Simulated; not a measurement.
# CH₆Si₂: a reaction over two bond lengths, part 2 of 3

Aim: map the energy of CH₆Si₂ over two coordinates, and find its wells, ridges and stiffness.

RKS B3LYP-D4/def2-SVP.

## (4) The run at (3.281 Å, 1.979 Å)

input.yaml reads:

```yaml
crystal:
  periodic: [false, false, false]
  atoms:
    - { symbol: C, position_ang: [-0.117593, 1.032649, 0.551666] }
    - { symbol: Si, position_ang: [0.708474, -0.608049, -0.184653] }
    - { symbol: Si, position_ang: [-0.880597, -1.040645, -1.874078] }
    - { symbol: H, position_ang: [-1.805336, -1.484124, -0.733531] }
    - { symbol: H, position_ang: [-0.766866, 0.736182, 1.388259] }
    - { symbol: H, position_ang: [-0.784941, 1.430668, -0.235192] }
    - { symbol: H, position_ang: [0.641595, 1.796879, 0.778197] }
    - { symbol: H, position_ang: [0.906385, -1.576056, 0.935802] }
    - { symbol: H, position_ang: [2.09888, -0.287405, -0.626571] }
basis:
  gaussian: { orbitals: def2-SVP }
hamiltonian:
  xc: { name: B3LYP }
  dispersion: d4
output:
  forces: true
relax:
  f_tol: 0.02
  max_steps: 50
  escape_saddle: false
  constraints: [{ distance: [0, 2] }, { distance: [0, 1] }]
scf:
  lower_state_search: "off"
```

Launch:

```sh
dft run input.yaml --threads 1 --pin off --max-ram 2560MiB --backend cpu --events-out ev --progress --plain --runs-dir out
```

What it wrote:

```text
Warning: RAYON_NUM_THREADS=1 ignored (pool sized by the plan → 1); use --threads N
The last accepted step is kept in <dir> (removed where the run ends without a failure and the disk answers)
Engine: dft, aarch64-unknown-linux-gnu
Functional definition: B3LYP
  parameter a0 = 0.2
  parameter ax = 0.72
  parameter ac = 0.81
  exchange = (1 - a0 - ax)*slater_x + ax*b88_x + a0*exact_x
  correlation = (1 - ac)*vwn_rpa_c + ac*lyp_c
these checks for a lower state are left out or cut short: stability, starts, cluster_reference, orbital_swaps, neighbouring_geometries, increment
841 factors; integrals over basis functions are off by at most 2.6e-4 eV
mean field evaluation 1: about -16878.3734 eV, gradient 4.4e1 eV
mean field evaluation 2: about -16867.7996 eV, gradient 6.8e1 eV
mean field evaluation 4: about -16883.4327 eV, gradient 2.8e0 eV
mean field evaluation 8: about -16883.4641 eV, gradient 2.6e-2 eV
mean field evaluation 16: about -16883.4641 eV, gradient 1.1e-5 eV
mean field -16883.46409012 eV, -620.4558612890 hartree, gradient 2.6e-6 eV, S^2 0.000000; 0 other end points of the search recorded, 0 dependent functions left out
the calculation of the forces begins
reference -16883.46434452 eV, -620.4558706381 hartree; 20, 20 occupied and 60, 60 virtual orbitals, 841 factors
relax step   1: F+E_penalty+E_count = -16883.77253383 eV  Δ(F+E_penalty+E_count) = +0.000e0 eV  max|allowed force component| = 5.817e-1 eV/Å  Δτ_max = 0.0000 Å  (15 SCF iters, accepted)
  distance C 0 - Si 2 held at 3.280999 Å   reaction = +3.1469e-1 eV/Å
  distance C 0 - Si 1 held at 1.979000 Å   reaction = +8.5196e-1 eV/Å
these checks for a lower state are left out or cut short: stability, starts, cluster_reference, orbital_swaps, neighbouring_geometries, increment
841 factors; integrals over basis functions are off by at most 2.8e-4 eV
mean field -16883.51440284 eV, -620.4577102472 hartree, gradient 1.9e-6 eV, S^2 0.000000; 0 other end points of the search recorded, 0 dependent functions left out
the calculation of the forces begins
reference -16883.51465537 eV, -620.4577195276 hartree; 20, 20 occupied and 60, 60 virtual orbitals, 841 factors
relax step   2: F+E_penalty+E_count = -16883.82053668 eV  Δ(F+E_penalty+E_count) = -4.800e-2 eV  max|allowed force component| = 2.814e-1 eV/Å  Δτ_max = 0.1480 Å  (18 SCF iters, accepted)
  distance C 0 - Si 2 held at 3.280999 Å   reaction = -3.8602e-2 eV/Å
  distance C 0 - Si 1 held at 1.979000 Å   reaction = +7.1298e-1 eV/Å
these checks for a lower state are left out or cut short: stability, starts, cluster_reference, orbital_swaps, neighbouring_geometries, increment
841 factors; integrals over basis functions are off by at most 2.7e-4 eV
mean field evaluation 32: about -16883.5286 eV, gradient 9.0e-7 eV
mean field -16883.52858158 eV, -620.4582313062 hartree, gradient 9.0e-7 eV, S^2 0.000000; 0 other end points of the search recorded, 0 dependent functions left out
the calculation of the forces begins
reference -16883.52883464 eV, -620.4582406060 hartree; 20, 20 occupied and 60, 60 virtual orbitals, 841 factors
relax step   3: F+E_penalty+E_count = -16883.83517134 eV  Δ(F+E_penalty+E_count) = -1.463e-2 eV  max|allowed force component| = 1.316e-1 eV/Å  Δτ_max = 0.0344 Å  (18 SCF iters, accepted)
  distance C 0 - Si 2 held at 3.280999 Å   reaction = -6.4205e-3 eV/Å
  distance C 0 - Si 1 held at 1.979000 Å   reaction = +7.6478e-1 eV/Å
these checks for a lower state are left out or cut short: stability, starts, cluster_reference, orbital_swaps, neighbouring_geometries, increment
841 factors; integrals over basis functions are off by at most 2.8e-4 eV
mean field -16883.53221608 eV, -620.4583648717 hartree, gradient 1.4e-6 eV, S^2 0.000000; 0 other end points of the search recorded, 0 dependent functions left out
the calculation of the forces begins
reference -16883.53246865 eV, -620.4583741536 hartree; 20, 20 occupied and 60, 60 virtual orbitals, 841 factors
relax step   4: F+E_penalty+E_count = -16883.83845716 eV  Δ(F+E_penalty+E_count) = -3.286e-3 eV  max|allowed force component| = 6.497e-2 eV/Å  Δτ_max = 0.0790 Å  (17 SCF iters, accepted)
  distance C 0 - Si 2 held at 3.280999 Å   reaction = -5.6414e-2 eV/Å
  distance C 0 - Si 1 held at 1.979000 Å   reaction = +8.7111e-1 eV/Å
these checks for a lower state are left out or cut short: stability, starts, cluster_reference, orbital_swaps, neighbouring_geometries, increment
841 factors; integrals over basis functions are off by at most 2.8e-4 eV
mean field -16883.53600613 eV, -620.4585041536 hartree, gradient 9.4e-7 eV, S^2 0.000000; 0 other end points of the search recorded, 0 dependent functions left out
the calculation of the forces begins
reference -16883.53625900 eV, -620.4585134462 hartree; 20, 20 occupied and 60, 60 virtual orbitals, 841 factors
relax step   5: F+E_penalty+E_count = -16883.84226147 eV  Δ(F+E_penalty+E_count) = -3.804e-3 eV  max|allowed force component| = 9.848e-2 eV/Å  Δτ_max = 0.0481 Å  (17 SCF iters, accepted)
  distance C 0 - Si 2 held at 3.280999 Å   reaction = -1.1586e-1 eV/Å
  distance C 0 - Si 1 held at 1.979000 Å   reaction = +8.5579e-1 eV/Å
these checks for a lower state are left out or cut short: stability, starts, cluster_reference, orbital_swaps, neighbouring_geometries, increment
841 factors; integrals over basis functions are off by at most 3.0e-4 eV
mean field -16883.53390429 eV, -620.4584269123 hartree, gradient 1.7e-6 eV, S^2 0.000000; 0 other end points of the search recorded, 0 dependent functions left out
the calculation of the forces begins
reference -16883.53415775 eV, -620.4584362269 hartree; 20, 20 occupied and 60, 60 virtual orbitals, 841 factors
relax step   6: F+E_penalty+E_count = -16883.84026679 eV  Δ(F+E_penalty+E_count) = +1.995e-3 eV  max|allowed force component| = 3.185e-1 eV/Å  Δτ_max = 0.1550 Å  (17 SCF iters, rejected (line search))
  distance C 0 - Si 2 held at 3.280999 Å   reaction = -2.5171e-1 eV/Å
  distance C 0 - Si 1 held at 1.979000 Å   reaction = +7.6808e-1 eV/Å
these checks for a lower state are left out or cut short: stability, starts, cluster_reference, orbital_swaps, neighbouring_geometries, increment
841 factors; integrals over basis functions are off by at most 2.8e-4 eV
mean field -16883.53603071 eV, -620.4585050567 hartree, gradient 2.2e-6 eV, S^2 0.000000; 0 other end points of the search recorded, 0 dependent functions left out
the calculation of the forces begins
reference -16883.53628462 eV, -620.4585143880 hartree; 20, 20 occupied and 60, 60 virtual orbitals, 841 factors
relax step   7: F+E_penalty+E_count = -16883.84254419 eV  Δ(F+E_penalty+E_count) = -2.827e-4 eV  max|allowed force component| = 1.025e-1 eV/Å  Δτ_max = 0.0775 Å  (18 SCF iters, accepted)
  distance C 0 - Si 2 held at 3.280999 Å   reaction = -1.0437e-1 eV/Å
  distance C 0 - Si 1 held at 1.979000 Å   reaction = +8.5806e-1 eV/Å
these checks for a lower state are left out or cut short: stability, starts, cluster_reference, orbital_swaps, neighbouring_geometries, increment
841 factors; integrals over basis functions are off by at most 2.9e-4 eV
mean field evaluation 64: about -16883.5442 eV, gradient 3.0e-5 eV
mean field -16883.54420563 eV, -620.4588054795 hartree, gradient 2.3e-6 eV, S^2 0.000000; 0 other end points of the search recorded, 0 dependent functions left out
the calculation of the forces begins
reference -16883.54445925 eV, -620.4588148000 hartree; 20, 20 occupied and 60, 60 virtual orbitals, 841 factors
relax step   8: F+E_penalty+E_count = -16883.85054241 eV  Δ(F+E_penalty+E_count) = -7.998e-3 eV  max|allowed force component| = 2.854e-2 eV/Å  Δτ_max = 0.0964 Å  (18 SCF iters, accepted)
  distance C 0 - Si 2 held at 3.280999 Å   reaction = -9.2338e-2 eV/Å
  distance C 0 - Si 1 held at 1.979000 Å   reaction = +8.9377e-1 eV/Å
these checks for a lower state are left out or cut short: stability, starts, cluster_reference, orbital_swaps, neighbouring_geometries, increment
841 factors; integrals over basis functions are off by at most 3.2e-4 eV
mean field -16883.54329781 eV, -620.4587721178 hartree, gradient 1.4e-6 eV, S^2 0.000000; 0 other end points of the search recorded, 0 dependent functions left out
the calculation of the forces begins
reference -16883.54355133 eV, -620.4587814346 hartree; 20, 20 occupied and 60, 60 virtual orbitals, 841 factors
relax step   9: F+E_penalty+E_count = -16883.84949091 eV  Δ(F+E_penalty+E_count) = +1.051e-3 eV  max|allowed force component| = 2.128e-1 eV/Å  Δτ_max = 0.1138 Å  (18 SCF iters, rejected (line search))
  distance C 0 - Si 2 held at 3.280999 Å   reaction = -1.5531e-1 eV/Å
  distance C 0 - Si 1 held at 1.979000 Å   reaction = +8.2077e-1 eV/Å
these checks for a lower state are left out or cut short: stability, starts, cluster_reference, orbital_swaps, neighbouring_geometries, increment
841 factors; integrals over basis functions are off by at most 3.0e-4 eV
mean field -16883.54559523 eV, -620.4588565463 hartree, gradient 1.8e-6 eV, S^2 0.000000; 0 other end points of the search recorded, 0 dependent functions left out
the calculation of the forces begins
reference -16883.54584910 eV, -620.4588658761 hartree; 20, 20 occupied and 60, 60 virtual orbitals, 841 factors
relax step  10: F+E_penalty+E_count = -16883.85174488 eV  Δ(F+E_penalty+E_count) = -1.202e-3 eV  max|allowed force component| = 4.180e-2 eV/Å  Δτ_max = 0.0569 Å  (17 SCF iters, accepted)
  distance C 0 - Si 2 held at 3.280999 Å   reaction = -1.0529e-1 eV/Å
  distance C 0 - Si 1 held at 1.979000 Å   reaction = +8.7887e-1 eV/Å
these checks for a lower state are left out or cut short: stability, starts, cluster_reference, orbital_swaps, neighbouring_geometries, increment
841 factors; integrals over basis functions are off by at most 3.1e-4 eV
mean field -16883.54577737 eV, -620.4588632399 hartree, gradient 1.8e-6 eV, S^2 0.000000; 0 other end points of the search recorded, 0 dependent functions left out
the calculation of the forces begins
reference -16883.54603104 eV, -620.4588725622 hartree; 20, 20 occupied and 60, 60 virtual orbitals, 841 factors
relax step  11: F+E_penalty+E_count = -16883.85164160 eV  Δ(F+E_penalty+E_count) = +1.033e-4 eV  max|allowed force component| = 1.155e-1 eV/Å  Δτ_max = 0.0732 Å  (17 SCF iters, rejected (line search))
  distance C 0 - Si 2 held at 3.280999 Å   reaction = -1.6866e-1 eV/Å
  distance C 0 - Si 1 held at 1.979000 Å   reaction = +8.6032e-1 eV/Å
these checks for a lower state are left out or cut short: stability, starts, cluster_reference, orbital_swaps, neighbouring_geometries, increment
841 factors; integrals over basis functions are off by at most 3.1e-4 eV
mean field -16883.54665947 eV, -620.4588956565 hartree, gradient 6.9e-7 eV, S^2 0.000000; 0 other end points of the search recorded, 0 dependent functions left out
the calculation of the forces begins
reference -16883.54691335 eV, -620.4589049864 hartree; 20, 20 occupied and 60, 60 virtual orbitals, 841 factors
relax step  12: F+E_penalty+E_count = -16883.85287639 eV  Δ(F+E_penalty+E_count) = -1.132e-3 eV  max|allowed force component| = 1.926e-2 eV/Å  Δτ_max = 0.0357 Å  (17 SCF iters, accepted)
  distance C 0 - Si 2 held at 3.280999 Å   reaction = -1.0914e-1 eV/Å
  distance C 0 - Si 1 held at 1.979000 Å   reaction = +8.9235e-1 eV/Å
these checks for a lower state are left out or cut short: stability, starts, cluster_reference, orbital_swaps, neighbouring_geometries, increment
841 factors; integrals over basis functions are off by at most 3.1e-4 eV
mean field evaluation 96: about -16883.5379 eV, gradient 1.2e0 eV
mean field -16883.54717253 eV, -620.4589145113 hartree, gradient 7.2e-7 eV, S^2 0.000000; 0 other end points of the search recorded, 0 dependent functions left out
the calculation of the forces begins
reference -16883.54742626 eV, -620.4589238355 hartree; 20, 20 occupied and 60, 60 virtual orbitals, 841 factors
relax step  13: F+E_penalty+E_count = -16883.85340829 eV  Δ(F+E_penalty+E_count) = -5.319e-4 eV  max|allowed force component| = 3.110e-2 eV/Å  Δτ_max = 0.0366 Å  (17 SCF iters, accepted)
  distance C 0 - Si 2 held at 3.280999 Å   reaction = -1.1808e-1 eV/Å
  distance C 0 - Si 1 held at 1.979000 Å   reaction = +8.9528e-1 eV/Å
these checks for a lower state are left out or cut short: stability, starts, cluster_reference, orbital_swaps, neighbouring_geometries, increment
841 factors; integrals over basis functions are off by at most 3.2e-4 eV
mean field -16883.54745787 eV, -620.4589249971 hartree, gradient 9.1e-7 eV, S^2 0.000000; 0 other end points of the search recorded, 0 dependent functions left out
the calculation of the forces begins
reference -16883.54771155 eV, -620.4589343198 hartree; 20, 20 occupied and 60, 60 virtual orbitals, 841 factors
relax step  14: F+E_penalty+E_count = -16883.85364527 eV  Δ(F+E_penalty+E_count) = -2.370e-4 eV  max|allowed force component| = 4.694e-2 eV/Å  Δτ_max = 0.0371 Å  (17 SCF iters, accepted)
  distance C 0 - Si 2 held at 3.280999 Å   reaction = -1.2097e-1 eV/Å
  distance C 0 - Si 1 held at 1.979000 Å   reaction = +8.8668e-1 eV/Å
these checks for a lower state are left out or cut short: stability, starts, cluster_reference, orbital_swaps, neighbouring_geometries, increment
841 factors; integrals over basis functions are off by at most 3.2e-4 eV
mean field -16883.54763863 eV, -620.4589316400 hartree, gradient 1.6e-6 eV, S^2 0.000000; 0 other end points of the search recorded, 0 dependent functions left out
the calculation of the forces begins
reference -16883.54789231 eV, -620.4589409627 hartree; 20, 20 occupied and 60, 60 virtual orbitals, 841 factors
relax step  15: F+E_penalty+E_count = -16883.85380651 eV  Δ(F+E_penalty+E_count) = -1.612e-4 eV  max|allowed force component| = 3.041e-2 eV/Å  Δτ_max = 0.0112 Å  (13 SCF iters, accepted)
  distance C 0 - Si 2 held at 3.280999 Å   reaction = -1.2066e-1 eV/Å
  distance C 0 - Si 1 held at 1.979000 Å   reaction = +8.9098e-1 eV/Å
these checks for a lower state are left out or cut short: stability, starts, cluster_reference, orbital_swaps, neighbouring_geometries, increment
841 factors; integrals over basis functions are off by at most 3.2e-4 eV
mean field -16883.54778687 eV, -620.4589370877 hartree, gradient 6.3e-7 eV, S^2 0.000000; 0 other end points of the search recorded, 0 dependent functions left out
the calculation of the forces begins
reference -16883.54804051 eV, -620.4589464089 hartree; 20, 20 occupied and 60, 60 virtual orbitals, 841 factors
relax step  16: F+E_penalty+E_count = -16883.85393037 eV  Δ(F+E_penalty+E_count) = -1.239e-4 eV  max|allowed force component| = 8.425e-3 eV/Å  Δτ_max = 0.0146 Å  (18 SCF iters, accepted)
  distance C 0 - Si 2 held at 3.280999 Å   reaction = -1.0857e-1 eV/Å
  distance C 0 - Si 1 held at 1.979000 Å   reaction = +9.0254e-1 eV/Å
Total energy: -16883.85418401 eV, -620.4701969750 hartree
Atom 0 at    -0.122255     1.058225     0.510400 Å, force     0.413586    -0.663571    -0.260746 eV/Å
Atom 1 at     0.723639    -0.575513    -0.218849 Å, force    -0.385702     0.752578     0.333295 eV/Å
Atom 2 at    -1.002191    -1.150567    -1.750552 Å, force    -0.026180    -0.072507    -0.071778 eV/Å
Atom 3 at    -1.800720    -1.745785    -0.583638 Å, force    -0.001962    -0.001608     0.000181 eV/Å
Atom 4 at    -1.066384     0.814190     1.020712 Å, force    -0.002219    -0.003217     0.001940 eV/Å
Atom 5 at    -0.323268     1.792771    -0.285000 Å, force     0.002072    -0.004068    -0.001897 eV/Å
Atom 6 at     0.559602     1.522485     1.240533 Å, force     0.001630    -0.003678     0.000883 eV/Å
Atom 7 at     1.002270    -1.522538     0.904977 Å, force     0.000251    -0.001449    -0.003121 eV/Å
Atom 8 at     2.029309    -0.193169    -0.838683 Å, force    -0.001476    -0.002479     0.001245 eV/Å
Dipole moment:    -0.006264     0.040958     0.090092 e Å
Checks for a lower state left out: stability, starts, cluster_reference, orbital_swaps, neighbouring_geometries, increment
```

It took 36 s on 1 thread of Arm Neoverse V1, shared host; peak memory 0.14 GiB.

Step by step: (the energy doesn't fall at every step)

| step | energy from step 1 (eV) | largest force component (eV/Å) |
| --- | --- | --- |
| 1 | 0.0000 | 0.5817 |
| 2 | -0.0480 | 0.2814 |
| 3 | -0.0626 | 0.1316 |
| 4 | -0.0659 | 0.0650 |
| 5 | -0.0697 | 0.0985 |
| 6 | -0.0677 | 0.3185 |
| 7 | -0.0700 | 0.1025 |
| 8 | -0.0780 | 0.0285 |
| 9 | -0.0770 | 0.2128 |
| 10 | -0.0792 | 0.0418 |
| 11 | -0.0791 | 0.1155 |
| 12 | -0.0803 | 0.0193 |
| 13 | -0.0809 | 0.0311 |
| 14 | -0.0811 | 0.0469 |
| 15 | -0.0813 | 0.0304 |
| 16 | -0.0814 | 0.0084 |

Distances of close pairs at the start and the end, largest changes first:

| bond | before (Å) | after (Å) | change (Å) |
| --- | --- | --- | --- |
| Si2–Si3 | 2.359 | 2.378 | +0.019 |
| C1–H6 | 1.106 | 1.101 | -0.005 |
| Si2–H8 | 1.494 | 1.496 | +0.002 |
| Si2–H9 | 1.494 | 1.495 | +0.001 |
| C1–H5 | 1.100 | 1.101 | +0.001 |
| C1–H7 | 1.101 | 1.102 | +0.001 |
| Si3–H4 | 1.534 | 1.534 | +0.000 |
| C1–Si2 | 1.979 | 1.979 | +0.000 |

On the map this point reads −8.7 kcal/mol.

(Continued in part 3 of 3.)
